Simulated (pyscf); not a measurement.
Addition across a multiple bond or ene-type step: `[O]=[Ta]([Cl])([Cl])[Cl]` + `[H][H]` → `[OH][TaH]([Cl])([Cl])[Cl]`

Gas phase, singlet surface, charge 0. Bonds broken: H6–H7. Bonds formed: O1–H6, Ta2–H7. Optimised with ωB97X-D3(BJ)/def2-SVP in PySCF.

Transition state (Å):

```xyz
7

O      0.4618     0.7418     0.5526
Ta    -0.9311    -0.2295    -0.0360
Cl    -0.2825    -2.2066    -0.9954
Cl    -2.6825     1.0781    -0.7218
Cl    -2.0049    -1.1682     1.7867
H      0.5236     0.8833    -0.6213
H     -0.0722     0.5250    -1.5689
```

One imaginary mode, 1531i cm⁻¹; descent along it reached the two sides named.

| bond | change | reactant side (Å) | saddle | product side |
|---|---|---|---|---|
| H6–H7 | breaks | 0.760 | 1.175 | 2.7 |
| O1–H6 | forms | 2.8 | 1.184 | 0.961 |
| Ta2–H7 | forms | 3.5 | 1.912 | 1.729 |

Electronic energies relative to the separated reactants (kJ/mol):

```csv
level,barrier,reaction energy,reverse barrier
ωB97X-D3(BJ)/def2-TZVP,139.3,+37.3,102.0
PBE/def2-TZVP,126.8,+51.4,75.4
r²SCAN/def2-TZVP,129.7,+44.6,85.1
B3LYP-D3(BJ)/def2-TZVP,141.6,+42.6,99.1
PBE0-D3(BJ)/def2-TZVP,124.8,+32.5,92.3
M06-2X/def2-TZVP,147.9,+38.5,109.4
ωB97M-D3(BJ)/def2-TZVP,141.2,+37.9,103.4
HF/def2-TZVP,179.9,+26.4,153.5
```

With ωB97M-D3(BJ)/def2-TZVP energies and thermal terms (ideal gas, 1 atm, RRHO with modes under 100 cm⁻¹ raised to 100, one conformer, R ln 2 for chiral ones without a mode under 150 cm⁻¹), in kJ/mol:

| T (K) | ΔH‡ | ΔG‡ | ΔH | ΔG |
|---|---|---|---|---|
| 298 | 144.8 | 179.1 | +53.7 | +86.3 |
| 600 | 140.7 | 215.7 | +52.8 | +119.9 |
| 900 | 139.7 | 253.5 | +54.0 | +153.2 |
| 1200 | 140.2 | 291.4 | +56.2 | +185.9 |

At the saddle there is also a short H–Ta contact that neither side keeps. One saddle was located; it need not be the lowest between these sides. Elements past Kr carry the def2 core potentials, without spin-orbit coupling.
